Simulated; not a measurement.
**CH4: interaction energy of a dimer with the counterpoise correction from a Python script**

How strongly do two molecules of CH4 bind, and how much of that is basis error? Aim: the interaction energy of a dimer with the counterpoise correction, for CH4, run from a script. SMILES: C.

Computed with an electronic-structure code, driven from Python. Level of theory: MP2/cc-pVDZ.

## 1. Starting point

Bond lengths: C1–H2 1.082 Å, C1–H3 1.082 Å, C1–H4 1.082 Å, C1–H5 1.082 Å. Angles: H2–C1–H3 109.5°, H2–C1–H4 109.5°, H2–C1–H5 109.5°, H3–C1–H4 109.5°, H3–C1–H5 109.5°, H4–C1–H5 109.5°.

The script holds or builds the structure itself.

## 2. The script

dimer_ch4.py

```python
"""Interaction energy of two CH4 molecules, with the counterpoise correction."""

import dft as az

FIRST = [
    ("C", (0.0, 0.0, 0.0)),
    ("H", (0.1579, -0.2416, 1.0431)),
    ("H", (-0.9998, 0.3926, -0.1321)),
    ("H", (0.1189, -0.8934, -0.5992)),
    ("H", (0.7231, 0.7424, -0.3118)),
]
SECOND = [
    ("C", (2.3677, 2.6723, -0.2629)),
    ("H", (2.5027, 1.6659, 0.1115)),
    ("H", (3.2561, 3.2556, -0.0584)),
    ("H", (1.5165, 3.128, 0.2261)),
    ("H", (2.1954, 2.6399, -1.3308)),
]

def energy(atoms, ghosts=()):
    molecule = az.Crystal.molecule()
    for symbol, xyz in atoms:
        molecule = molecule.atom(symbol, xyz)
    calc = (
        molecule.calculation()
        .basis(gaussian="cc-pVDZ")
        .correlation("mp2")
    )
    deck = calc.input()
    if ghosts:
        deck = deck.set(az.key.basis.gaussian.ghost_atoms, [{"symbol": s, "position_ang": list(xyz)} for s, xyz in ghosts])
    return az.Session.from_dict(deck).plan().execute().report["free_energy_ev"]


def main() -> None:
    # monomers in their own basis and in the basis of the dimer
    both = energy(FIRST + SECOND)
    alone = energy(FIRST) + energy(SECOND)
    ghosted = energy(FIRST, SECOND) + energy(SECOND, FIRST)
    print(f"dimer {both:.6f} eV")
    print(f"interaction, uncorrected   {96.485332 * (both - alone):8.3f} kJ/mol")
    print(f"interaction, counterpoise  {96.485332 * (both - ghosted):8.3f} kJ/mol")
    print(f"basis-set superposition    {96.485332 * (alone - ghosted):8.3f} kJ/mol")


if __name__ == "__main__":
    main()
```

## 3. The calls as engine input

The package turns the script's settings into the engine's input (first run):

```yaml
crystal:
  periodic: [false, false, false]
  atoms:
    - { symbol: C, position_ang: [0.0, 0.0, 0.0] }
    - { symbol: H, position_ang: [0.1579, -0.2416, 1.0431] }
    - { symbol: H, position_ang: [-0.9998, 0.3926, -0.1321] }
    - { symbol: H, position_ang: [0.1189, -0.8934, -0.5992] }
    - { symbol: H, position_ang: [0.7231, 0.7424, -0.3118] }
    - { symbol: C, position_ang: [2.3677, 2.6723, -0.2629] }
    - { symbol: H, position_ang: [2.5027, 1.6659, 0.1115] }
    - { symbol: H, position_ang: [3.2561, 3.2556, -0.0584] }
    - { symbol: H, position_ang: [1.5165, 3.128, 0.2261] }
    - { symbol: H, position_ang: [2.1954, 2.6399, -1.3308] }
basis:
  gaussian:
    orbitals: cc-pVDZ
correlation:
  method: mp2
```

## 4. Launch

Started as:

```console
$ python dimer_ch4.py
```

Log:

```text
dimer -2196.429954 eV
interaction, uncorrected      3.793 kJ/mol
interaction, counterpoise     5.636 kJ/mol
basis-set superposition       1.844 kJ/mol
```

Wall time 2 s (1 thread of Arm Neoverse N1, shared host); peak memory 0.15 GiB.

## 5. What changed from run to run

The engine's inputs for some of the other runs:

Run 3, against run 1:

```diff
@@ -4,5 +3,0 @@
-    - { symbol: C, position_ang: [0.0, 0.0, 0.0] }
-    - { symbol: H, position_ang: [0.1579, -0.2416, 1.0431] }
-    - { symbol: H, position_ang: [-0.9998, 0.3926, -0.1321] }
-    - { symbol: H, position_ang: [0.1189, -0.8934, -0.5992] }
-    - { symbol: H, position_ang: [0.7231, 0.7424, -0.3118] }
```

Run 4, against run 1:

```diff
@@ -9,5 +8,0 @@
-    - { symbol: C, position_ang: [2.3677, 2.6723, -0.2629] }
-    - { symbol: H, position_ang: [2.5027, 1.6659, 0.1115] }
-    - { symbol: H, position_ang: [3.2561, 3.2556, -0.0584] }
-    - { symbol: H, position_ang: [1.5165, 3.128, 0.2261] }
-    - { symbol: H, position_ang: [2.1954, 2.6399, -1.3308] }
@@ -16,0 +12,6 @@
+    ghost_atoms:
+      - { symbol: C, position_ang: [2.3677, 2.6723, -0.2629] }
+      - { symbol: H, position_ang: [2.5027, 1.6659, 0.1115] }
+      - { symbol: H, position_ang: [3.2561, 3.2556, -0.0584] }
+      - { symbol: H, position_ang: [1.5165, 3.128, 0.2261] }
+      - { symbol: H, position_ang: [2.1954, 2.6399, -1.3308] }
```

Run 5, against run 1:

```diff
@@ -4,5 +3,0 @@
-    - { symbol: C, position_ang: [0.0, 0.0, 0.0] }
-    - { symbol: H, position_ang: [0.1579, -0.2416, 1.0431] }
-    - { symbol: H, position_ang: [-0.9998, 0.3926, -0.1321] }
-    - { symbol: H, position_ang: [0.1189, -0.8934, -0.5992] }
-    - { symbol: H, position_ang: [0.7231, 0.7424, -0.3118] }
@@ -16,0 +12,6 @@
+    ghost_atoms:
+      - { symbol: C, position_ang: [0.0, 0.0, 0.0] }
+      - { symbol: H, position_ang: [0.1579, -0.2416, 1.0431] }
+      - { symbol: H, position_ang: [-0.9998, 0.3926, -0.1321] }
+      - { symbol: H, position_ang: [0.1189, -0.8934, -0.5992] }
+      - { symbol: H, position_ang: [0.7231, 0.7424, -0.3118] }
```

Lines on the test bed's own set-up are left out of the output.

## 6. The engine's runs

One row for each of the 5 runs:

```tsv
run	system	ghost atoms	energy (eV)	iterations in all	CPU time (s)
1	C2H8	not set	-2196.4300	9	0.45
2	CH4	not set	-1098.2346	9	0.1
3	CH4	not set	-1098.2346	9	0.1
4	CH4	a list of 5	-1098.2417	10	0.35
5	CH4	a list of 5	-1098.2467	10	0.35
```

Totals carry meaning only in balanced differences at one level of theory.

## 7. What came out

```
                        quantity         value
 interaction energy, uncorrected  3.793 kJ/mol
interaction energy, counterpoise  5.636 kJ/mol
                   runs compared             5
```

In words: The pair is unbound at this geometry and level. Uncorrected it is 3.793 kJ/mol, with the counterpoise correction 5.636 kJ/mol; the difference, 1.84 kJ/mol, is the superposition error. The pose is repulsive. The dimer is a generated trial pose of unrelaxed monomers, not a minimum, so the figure is no binding energy, and the basis set is small.
